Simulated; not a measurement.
Born–Oppenheimer molecular dynamics of C2H9B (12 atoms, charge 0, multiplicity 1). It starts at the highest image of a converged band, a first-order saddle point between two minima.

Level of theory: RKS B3LYP-D4/6-31G*.

```json
{
 "ensemble": "NVE (velocity Verlet)",
 "time step": "0.5 fs",
 "steps asked": "200",
 "starting velocities drawn for": "300 K",
 "seed": "6802"
}
```

Frames 0.5 fs apart, positions in Å.

Velocities at 80 fs (Å/ps):

```
B 1.91 -5.74 -22.51
C 0.29 -5.33 26.38
H 23.02 8.31 22.70
H -14.79 19.40 14.46
H -8.56 -14.09 25.46
C -6.63 3.74 -10.42
H -3.34 -2.90 -0.83
H 14.85 -5.24 3.94
H -11.03 -3.11 6.42
H 39.92 15.05 -23.67
H 3.76 33.03 -23.19
H 11.25 30.06 25.98
```

```xyz
12
Properties=species:S:1:pos:R:3 time_fs=80 energy_less_start_eV=-0.941 T=1029
B -0.184 -0.211 -1.481
C 0.203 -0.290 3.369
H -0.050 0.637 4.023
H 1.279 -0.635 3.612
H 0.030 -0.001 2.285
C 1.273 0.035 -0.871
H 1.689 -0.662 -0.157
H 1.836 -0.053 -1.824
H 1.340 1.075 -0.557
H -0.725 0.728 -2.003
H -0.639 -1.296 -1.528
H -0.393 -1.170 3.638
12
Properties=species:S:1:pos:R:3 time_fs=80.5 energy_less_start_eV=-0.960 T=1044
B -0.183 -0.214 -1.492
C 0.204 -0.293 3.382
H -0.038 0.639 4.034
H 1.270 -0.625 3.619
H 0.027 -0.009 2.299
C 1.269 0.037 -0.877
H 1.688 -0.664 -0.157
H 1.843 -0.056 -1.822
H 1.335 1.074 -0.553
H -0.705 0.736 -2.015
H -0.638 -1.280 -1.540
H -0.388 -1.155 3.651
12
Properties=species:S:1:pos:R:3 time_fs=81 energy_less_start_eV=-0.975 T=1055
B -0.182 -0.217 -1.503
C 0.204 -0.295 3.395
H -0.026 0.637 4.041
H 1.259 -0.612 3.623
H 0.024 -0.018 2.316
C 1.266 0.039 -0.882
H 1.686 -0.666 -0.157
H 1.852 -0.058 -1.820
H 1.331 1.073 -0.549
H -0.685 0.742 -2.027
H -0.638 -1.266 -1.552
H -0.385 -1.139 3.664
12
Properties=species:S:1:pos:R:3 time_fs=81.5 energy_less_start_eV=-0.985 T=1063
B -0.180 -0.219 -1.514
C 0.205 -0.297 3.409
H -0.013 0.631 4.047
H 1.245 -0.598 3.627
H 0.023 -0.027 2.336
C 1.262 0.041 -0.888
H 1.684 -0.668 -0.157
H 1.861 -0.060 -1.817
H 1.328 1.072 -0.545
H -0.666 0.749 -2.038
H -0.639 -1.254 -1.564
H -0.384 -1.125 3.678
12
Properties=species:S:1:pos:R:3 time_fs=82 energy_less_start_eV=-0.991 T=1068
B -0.178 -0.221 -1.525
C 0.206 -0.298 3.422
H 0.000 0.622 4.051
H 1.232 -0.583 3.628
H 0.022 -0.038 2.357
C 1.257 0.042 -0.893
H 1.681 -0.669 -0.157
H 1.870 -0.061 -1.814
H 1.326 1.072 -0.541
H -0.648 0.754 -2.050
H -0.643 -1.247 -1.576
H -0.386 -1.114 3.693
12
Properties=species:S:1:pos:R:3 time_fs=82.5 energy_less_start_eV=-0.995 T=1070
B -0.175 -0.223 -1.536
C 0.207 -0.299 3.435
H 0.013 0.611 4.054
H 1.219 -0.568 3.630
H 0.023 -0.049 2.379
C 1.253 0.044 -0.899
H 1.678 -0.670 -0.158
H 1.880 -0.062 -1.810
H 1.325 1.071 -0.536
H -0.630 0.759 -2.062
H -0.649 -1.244 -1.589
H -0.391 -1.105 3.710
12
Properties=species:S:1:pos:R:3 time_fs=83 energy_less_start_eV=-0.995 T=1070
B -0.172 -0.224 -1.547
C 0.208 -0.300 3.449
H 0.026 0.598 4.055
H 1.209 -0.554 3.630
H 0.024 -0.060 2.402
C 1.249 0.045 -0.905
H 1.673 -0.670 -0.160
H 1.890 -0.062 -1.807
H 1.325 1.071 -0.532
H -0.613 0.763 -2.074
H -0.658 -1.244 -1.602
H -0.400 -1.100 3.728
12
Properties=species:S:1:pos:R:3 time_fs=83.5 energy_less_start_eV=-0.990 T=1066
B -0.169 -0.224 -1.557
C 0.209 -0.299 3.462
H 0.037 0.584 4.057
H 1.203 -0.541 3.630
H 0.026 -0.071 2.425
C 1.244 0.047 -0.910
H 1.668 -0.669 -0.163
H 1.900 -0.061 -1.803
H 1.325 1.071 -0.528
H -0.597 0.766 -2.086
H -0.668 -1.249 -1.615
H -0.411 -1.098 3.748
12
Properties=species:S:1:pos:R:3 time_fs=84 energy_less_start_eV=-0.981 T=1059
B -0.166 -0.225 -1.568
C 0.209 -0.299 3.475
H 0.048 0.571 4.059
H 1.202 -0.530 3.631
H 0.028 -0.082 2.446
C 1.240 0.048 -0.916
H 1.661 -0.667 -0.167
H 1.910 -0.060 -1.798
H 1.326 1.071 -0.524
H -0.582 0.769 -2.098
H -0.681 -1.256 -1.629
H -0.425 -1.099 3.769
12
Properties=species:S:1:pos:R:3 time_fs=84.5 energy_less_start_eV=-0.969 T=1050
B -0.162 -0.224 -1.578
C 0.210 -0.299 3.488
H 0.057 0.561 4.063
H 1.207 -0.521 3.632
H 0.029 -0.093 2.465
C 1.235 0.049 -0.921
H 1.654 -0.664 -0.171
H 1.921 -0.058 -1.794
H 1.328 1.070 -0.521
H -0.568 0.771 -2.111
H -0.694 -1.266 -1.642
H -0.441 -1.102 3.791
12
Properties=species:S:1:pos:R:3 time_fs=85 energy_less_start_eV=-0.958 T=1042
B -0.158 -0.224 -1.589
C 0.210 -0.299 3.501
H 0.064 0.554 4.069
H 1.218 -0.515 3.633
H 0.030 -0.102 2.481
C 1.231 0.050 -0.927
H 1.645 -0.661 -0.177
H 1.931 -0.055 -1.789
H 1.330 1.069 -0.518
H -0.555 0.772 -2.124
H -0.709 -1.277 -1.656
H -0.457 -1.106 3.814
12
Properties=species:S:1:pos:R:3 time_fs=85.5 energy_less_start_eV=-0.953 T=1039
B -0.153 -0.223 -1.599
C 0.210 -0.298 3.514
H 0.069 0.552 4.078
H 1.234 -0.511 3.635
H 0.031 -0.111 2.494
C 1.227 0.050 -0.932
H 1.635 -0.657 -0.183
H 1.940 -0.051 -1.784
H 1.332 1.068 -0.516
H -0.544 0.773 -2.138
H -0.723 -1.288 -1.670
H -0.473 -1.109 3.838
```

Of the whole run (100 fs, mean temperature of the second half 1040 K): The conserved energy stayed within 0.27 meV per atom of its start (net change 0.15 meV per atom), so the integration is sound. The kinetic energy rose, since the run started high on the potential surface and went downhill. It ends in pieces (CH4 + CH5B), so much of that is their flight and rotation, not heat. A run of 0.1 ps of so small a system gives no equilibrium averages. The orbitals stay closed-shell, which can raise the energy where a bond breaks towards radicals; this wasn't checked here.

The run took 2.8 min on 1 thread of AMD EPYC 9R45 96-Core Processor (Zen 5) (shared host), peak memory 0.14 GiB.
